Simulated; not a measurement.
A run for the program: R-CAM-B3LYP/def2-TZVPPD on F2H2 (a complex). Files ending in .json are basis or fitting sets from the Basis Set Exchange.

Input:
```yaml
crystal:
  periodic: [false, false, false]
  atoms:
    - {symbol: F, position_ang: [-0.00194010, -0.04565024, 0.24123662]}
    - {symbol: H, position_ang: [-0.53058077, -0.70195368, -0.14684528]}
    - {symbol: F, position_ang: [-0.14212797, -0.33611991, 2.93754820]}
    - {symbol: H, position_ang: [0.00303350, -0.11431694, 2.04419509]}
basis:
  gaussian:
    orbitals: def2-TZVPPD.json
hamiltonian:
  xc: {name: CAM-B3LYP}
scf: {lower_state_search: off}
```

Output:

```
WARN dft: RAYON_NUM_THREADS=2 ignored (pool sized by the plan → 2); use --threads N
Functional definition: CAM-B3LYP
these checks for a lower state are left out or cut short: stability, starts, cluster_reference, orbital_swaps, neighbouring_geometries, increment
integrals: 0.02 GiB planned
512 factors; their error is unknown
integrals: 0.06 GiB planned
156 factors; integrals over basis functions are off by at most 5.6e-5 eV
mean field: 0.29 GiB planned
mean field evaluation 1: about -5465.5378 eV, gradient 4.3e1 eV
mean field evaluation 2: about -5464.2565 eV, gradient 5.6e1 eV
mean field evaluation 4: about -5468.0650 eV, gradient 6.2e-1 eV
mean field evaluation 8: about -5468.0788 eV, gradient 1.9e-1 eV
mean field evaluation 16: about -5468.0788 eV, gradient 3.3e-6 eV
mean field -5468.07877902 eV, -200.9481887322 hartree, gradient 3.3e-6 eV, S^2 0.000000; 0 other end points of the search recorded, 0 dependent functions left out
reference -5468.07889238 eV, -200.9481928981 hartree; 10, 10 occupied and 104, 104 virtual orbitals, 512 factors
Total energy: -5468.07889238 eV, -200.9481928981 hartree
Checks for a lower state left out: stability, starts, cluster_reference, orbital_swaps, neighbouring_geometries, increment
```

The calculation finished and met its thresholds.

Cost: about 0.6 core-seconds (a rough figure).
